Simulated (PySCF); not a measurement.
Molecule: `C[C@H]1CS1`, C3H6S.

Structure with atom numbers: `[CH3:1][C@H:2]1[CH2:3][S:4]1`. Each H is labelled by its parent atom. Ha(C3) is cis to C1 on the ring; Hb(C3) is trans to C1 on the ring.

Spin–spin couplings on one PBE0-D3(BJ)/def2-SVP geometry, PySCF 2.14, gas phase, non-relativistic, equivalent pairs averaged (without the spin–dipole term); isotopes ¹³C, ¹H, ³³S; basis pcJ-1.

How do the couplings (Hz) change with the functional? Times are CPU seconds on shared hosts with different chips, so compare them loosely.

Results:


```tsv
functional	functions	¹J(C3,Hb(C3))	¹J(C3,Ha(C3))	¹J(C2,H(C2))	¹J(C1,H(C1))	¹J(C1,C2)	¹J(C2,C3)	¹J(C3,S4)	core-s
HF	172	212.3	209.9	208.3	162.3	76.9	56.3	-9.2	7.8
LDA	172	138.0	136.6	135.5	102.0	27.7	15.7	-13.2	8.2
PBE	172	162.3	160.9	159.4	122.6	38.0	23.3	-13.5	11
KT2	172	174.6	172.8	170.6	128.9	28.2	15.2	-11.2	11
B3LYP	172	176.9	175.5	173.0	134.5	45.1	28.8	-12.9	16
PBE0	172	167.6	165.9	164.6	126.7	43.4	27.5	-12.7	11
B97-2	172	160.7	159.2	157.0	121.1	42.8	26.2	-11.1	11
BHandHLYP	172	189.2	187.2	185.3	144.5	54.7	36.5	-11.9	12
CAM-B3LYP	172	174.2	172.4	170.6	131.8	45.4	28.9	-13.2	15
```

Hardware for the timed runs behind this: one thread of Arm Neoverse N1 (where recorded). Some machines were shared with other jobs.
